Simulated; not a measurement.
# How the work function of the (0001) face of hcp Zn moves with the method

No measured value is used here.

| level (code) | value (eV) |
|---|---|
| LDA | … |
| PBE | 4.10 |
| PBEsol | 4.23 |
| r²SCAN | 4.19 |
| HSE06 | 4.05 |

**Question.** Complete the blanks.

**Answer.** 
- LDA, value (eV): 4.45

Computed faces are unreconstructed. HSE06: exact exchange on metals is sensitive to the k mesh and can open a false gap. Values are at the level's own equilibrium cell; HSE06 at the r²SCAN cell. The program's density-functional and Hartree–Fock values are scalar-relativistic unless marked +SOC, with PAW data made under PBE.
